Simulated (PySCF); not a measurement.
Bonds (- single, = double, # triple, : aromatic): F1-C2 1.369 Å, C2-C3 1.503 Å, C3:C4 1.399 Å, C4:C5 1.392 Å, C5:C6 1.396 Å, C6:C7 1.393 Å, C7:C8 1.395 Å, C8:C3 1.395 Å. C2 carries H9, H10; C4 carries H11; C5 carries H12; C6 carries H13; C7 carries H14; C8 carries H15.

Calculated, not measured (PySCF 2.14): structure optimised with PBE0-D3(BJ)/def2-SVP, CAM-B3LYP/pcSseg-1 with gauge-including orbitals, J: B3LYP/pcJ-1 (spin–dipole term only in couplings to heteroatoms). Relativity neglected, fast rotation and ring inversion assumed for equivalent nuclei, isolated molecule, one computed conformer.

**Question.** Predict the 2D correlation tables (HSQC, COSY, HMBC).

**Answer.** 

HSQC (one-bond C–H):
```
            δH             δC  ¹J(C,H) (Hz)
7.49 (H12/H14)  137.8 (C5/C7)           167
7.38 (H11/H15)  131.1 (C4/C8)           166
    7.34 (H13)     135.9 (C6)           167
 5.62 (H9/H10)      85.1 (C2)           154
```

COSY cross peaks (|J| ≥ 2 Hz):
```
            δH              δH  abs. J (Hz)  bonds
7.49 (H12/H14)  7.38 (H11/H15)          8.7      3
7.49 (H12/H14)      7.34 (H13)          8.3      3
```

HMBC (two and three bonds, |J| ≥ 2.5 Hz):
```
            δH                                       δC [abs. J in Hz]
7.49 (H12/H14)                   148.4 (C3) [7.8], 137.8 (C5/C7) [8.2]
7.38 (H11/H15)  135.9 (C6) [8.0], 131.1 (C4/C8) [7.0], 85.1 (C2) [5.0]
    7.34 (H13)                                     131.1 (C4/C8) [8.1]
 5.62 (H9/H10)                   148.4 (C3) [3.5], 131.1 (C4/C8) [2.5]
```

δ = σ(ref) − σ, references computed at the same level: TMS for ¹H (31.33 ppm), ¹³C (182.45 ppm).

Short H···H contacts in this conformer between protons four or more bonds apart (candidates for NOE cross peaks, intensity ∝ r⁻⁶): H9···H11 2.76 Å.

Common functionals overestimate the size of one-bond C–F couplings by tens of Hz; these are unscaled. Unscaled 3J(H,H) at this level run about 10 % above measured values. Shifts are as computed, not scaled to solution data. Of 1211 compounds with measured shifts, 218 miss one by over three times the rms of a fit or turn the order of signals round; such compounds aren't used in these exercises.

Wall times with 15 atoms in the input: CAM-B3LYP/pcSseg-1 NMR shielding, 24 s; B3LYP/pcJ-1 indirect spin-spin coupling, 65 s. They ran on one thread (processor not recorded). Each time covers all that its run computed.
